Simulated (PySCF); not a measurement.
Acetyl radical, C$_{2}$H$_{3}$O, neutral doublet, at the GFN2-xTB geometry of the acetyl anion, not relaxed for the radical (the spin is typed, not shown lowest).

PySCF was given this input:
```python
from pyscf import gto, scf, dft

mol = gto.M(
    atom='''
O     1.202222    0.357989    0.020415
C    -0.023925    0.670557   -0.012722
C    -0.969557   -0.665232   -0.009621
H    -0.422319   -1.620473    0.019993
H    -1.637080   -0.621627    0.859365
H    -1.597490   -0.653758   -0.908618
''',
    basis='6-31g*',
    charge=0,
    spin=1,
    verbose=4,
)

mf = dft.UKS(mol)
mf.xc = 'pbe'
mf.kernel()
```

What does this run give for the <S^2>, total energy, Mulliken (on the basis functions themselves) charges in atom order, number of basis functions?


```
Property                                                                                                             Value
------------------------------------------------------------------  ------------------------------------------------------
<S^2>                                                                                                                0.752
total energy                                                                                                  -152.9743 Eh
Mulliken (on the basis functions themselves) charges in atom order  O1 -0.27, C2 0.23, C3 -0.56, H4 0.20, H5 0.20, H6 0.20
number of basis functions                                                                                               48
```

These values belong to the state on which the SCF converged, which isn't shown to be the lowest.
